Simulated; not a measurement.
## How the formation enthalpy of 4H SiC moves with the method

No measured value is used here.

| level (code) | value (eV/atom) |
|---|---|
| LDA | -0.286 |
| PBE | -0.204 |
| revPBE | ? |
| PBE-D3(BJ) | ? |
| rVV10 | -0.189 |
| r²SCAN+rVV10 | -0.323 |
| PBE0 | -0.285 |

Q: Fill in the missing entries.

A: 
- revPBE, value (eV/atom): -0.171
- PBE-D3(BJ), value (eV/atom): -0.277

PBE0: exact exchange on metals is sensitive to the k mesh and can open a false gap. PBE0: the run warned that the count of filled bands differs between k points. Values are at the level's own equilibrium cell; PBE0 at the r²SCAN cell. Cutoffs differ between the levels. The program's density-functional and Hartree–Fock values are scalar-relativistic unless marked +SOC, with PAW data made under PBE.
